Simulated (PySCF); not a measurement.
# Basis-set dependence of population analyses: cyanoketene

Compound: cyanoketene, C3HNO.
Atom-mapped SMILES: `[N:1]#[C:2][CH:3]=[C:4]=[O:5]` (hydrogens: H6 on C3)

PBE0 throughout (PySCF), one geometry, spherical d and f functions. Isolated species at its PBE0-D3(BJ)/def2-SVP geometry, gas phase.

Mulliken charges (e):

```json
{"basis": "STO-3G", "functions": "26", "N1": "-0.196", "C2": "+0.072", "C3": "-0.174", "C4": "+0.254", "O5": "-0.090", "H6": "+0.134"}
{"basis": "6-31G", "functions": "47", "N1": "-0.272", "C2": "+0.087", "C3": "-0.201", "C4": "+0.360", "O5": "-0.257", "H6": "+0.283"}
{"basis": "pcSseg-0", "functions": "47", "N1": "-0.336", "C2": "+0.063", "C3": "-0.049", "C4": "+0.402", "O5": "-0.396", "H6": "+0.316"}
{"basis": "6-31G*", "functions": "72", "N1": "-0.352", "C2": "+0.236", "C3": "-0.363", "C4": "+0.475", "O5": "-0.271", "H6": "+0.275"}
{"basis": "def2-SVP", "functions": "75", "N1": "-0.020", "C2": "-0.068", "C3": "-0.293", "C4": "+0.264", "O5": "-0.030", "H6": "+0.147"}
{"basis": "cc-pVDZ", "functions": "75", "N1": "-0.134", "C2": "-0.004", "C3": "-0.184", "C4": "+0.246", "O5": "-0.046", "H6": "+0.122"}
{"basis": "pcSseg-1", "functions": "90", "N1": "-0.246", "C2": "+0.129", "C3": "-0.329", "C4": "+0.442", "O5": "-0.212", "H6": "+0.216"}
{"basis": "aug-cc-pVDZ", "functions": "124", "N1": "-0.286", "C2": "-0.233", "C3": "+1.106", "C4": "+0.031", "O5": "-0.264", "H6": "-0.354"}
{"basis": "6-311+G(2d,p)", "functions": "141", "N1": "-0.289", "C2": "+0.106", "C3": "-0.132", "C4": "+0.386", "O5": "-0.241", "H6": "+0.171"}
{"basis": "def2-TZVP", "functions": "161", "N1": "-0.019", "C2": "-0.225", "C3": "-0.090", "C4": "+0.224", "O5": "-0.089", "H6": "+0.199"}
{"basis": "cc-pVTZ", "functions": "164", "N1": "-0.086", "C2": "-0.036", "C3": "-0.278", "C4": "+0.299", "O5": "-0.085", "H6": "+0.187"}
{"basis": "IGLO-III", "functions": "185", "N1": "-0.303", "C2": "+0.080", "C3": "+0.016", "C4": "+0.379", "O5": "-0.308", "H6": "+0.136"}
```

IAO charges (e):

| basis | functions | N1 | C2 | C3 | C4 | O5 | H6 |
| --- | --- | --- | --- | --- | --- | --- | --- |
| STO-3G | 26 | -0.166 | +0.074 | -0.335 | +0.311 | -0.069 | +0.184 |
| 6-31G | 47 | -0.230 | +0.130 | -0.374 | +0.453 | -0.205 | +0.226 |
| pcSseg-0 | 47 | -0.228 | +0.128 | -0.381 | +0.455 | -0.197 | +0.223 |
| 6-31G* | 72 | -0.239 | +0.141 | -0.397 | +0.498 | -0.224 | +0.221 |
| def2-SVP | 75 | -0.230 | +0.133 | -0.400 | +0.492 | -0.214 | +0.219 |
| cc-pVDZ | 75 | -0.232 | +0.135 | -0.404 | +0.495 | -0.216 | +0.223 |
| pcSseg-1 | 90 | -0.240 | +0.140 | -0.401 | +0.499 | -0.222 | +0.224 |
| aug-cc-pVDZ | 124 | -0.245 | +0.144 | -0.406 | +0.504 | -0.225 | +0.229 |
| 6-311+G(2d,p) | 141 | -0.247 | +0.146 | -0.408 | +0.507 | -0.227 | +0.229 |
| def2-TZVP | 161 | -0.246 | +0.145 | -0.408 | +0.509 | -0.228 | +0.228 |
| cc-pVTZ | 164 | -0.244 | +0.144 | -0.409 | +0.508 | -0.227 | +0.228 |
| IGLO-III | 185 | -0.247 | +0.146 | -0.408 | +0.508 | -0.228 | +0.229 |

Problem. Which scheme is steadiest as the basis changes?

Solution. Largest range over the bases for any column: IAO 0.20 e, Mulliken 1.47 e. IAO charges move least and Mulliken charges most, counted in e. Without the minimal STO-3G basis the ranges are IAO 0.06, Mulliken 1.47 e.

Problem. How much do the charges still move between the two largest bases, cc-pVTZ and IGLO-III?

Solution. At most, over all atoms: Mulliken 0.294 e, IAO 0.003 e.

Problem. What do the same runs give for the total energy, the frontier levels and the dipole moment?

Solution. 
```json
{"basis": "STO-3G", "energy (Eh)": "-241.3747", "HOMO (eV)": "-5.32", "LUMO (eV)": "0.52", "μ (D)": "3.34"}
{"basis": "6-31G", "energy (Eh)": "-244.4688", "HOMO (eV)": "-7.69", "LUMO (eV)": "-2.18", "μ (D)": "3.53"}
{"basis": "pcSseg-0", "energy (Eh)": "-243.9847", "HOMO (eV)": "-8.03", "LUMO (eV)": "-2.44", "μ (D)": "3.61"}
{"basis": "6-31G*", "energy (Eh)": "-244.5537", "HOMO (eV)": "-7.62", "LUMO (eV)": "-2.01", "μ (D)": "3.62"}
{"basis": "def2-SVP", "energy (Eh)": "-244.3759", "HOMO (eV)": "-7.79", "LUMO (eV)": "-2.15", "μ (D)": "3.58"}
{"basis": "cc-pVDZ", "energy (Eh)": "-244.5794", "HOMO (eV)": "-7.66", "LUMO (eV)": "-2.02", "μ (D)": "3.57"}
{"basis": "pcSseg-1", "energy (Eh)": "-244.5348", "HOMO (eV)": "-7.92", "LUMO (eV)": "-2.29", "μ (D)": "3.65"}
{"basis": "aug-cc-pVDZ", "energy (Eh)": "-244.5919", "HOMO (eV)": "-7.88", "LUMO (eV)": "-2.27", "μ (D)": "3.73"}
{"basis": "6-311+G(2d,p)", "energy (Eh)": "-244.6309", "HOMO (eV)": "-7.92", "LUMO (eV)": "-2.30", "μ (D)": "3.76"}
{"basis": "def2-TZVP", "energy (Eh)": "-244.6542", "HOMO (eV)": "-7.88", "LUMO (eV)": "-2.24", "μ (D)": "3.73"}
{"basis": "cc-pVTZ", "energy (Eh)": "-244.6448", "HOMO (eV)": "-7.84", "LUMO (eV)": "-2.19", "μ (D)": "3.69"}
{"basis": "IGLO-III", "energy (Eh)": "-244.6553", "HOMO (eV)": "-7.91", "LUMO (eV)": "-2.29", "μ (D)": "3.74"}
```

The dipole is fixed by the density alone, so its range of 0.42 D shows that the density itself changes with the basis, not only its division among atoms.

Cost: 12 timed runs behind this (inputs of 6 atoms) took 1.3 to 10 s of wall time each (median 4 s), on one thread of Arm Neoverse V1 (where recorded). For example: PBE0/STO-3G NMR shielding, 1.3 s; PBE0/6-31G NMR shielding, 2.7 s; PBE0/def2-SVP NMR shielding, 3.5 s; PBE0/aug-cc-pVDZ NMR shielding, 6.1 s; PBE0/def2-TZVP NMR shielding, 8.7 s; PBE0/IGLO-III NMR shielding, 10 s. The times give a sense of scale, and aren't a controlled comparison. Some hosts were shared with other jobs, which can slow a run.
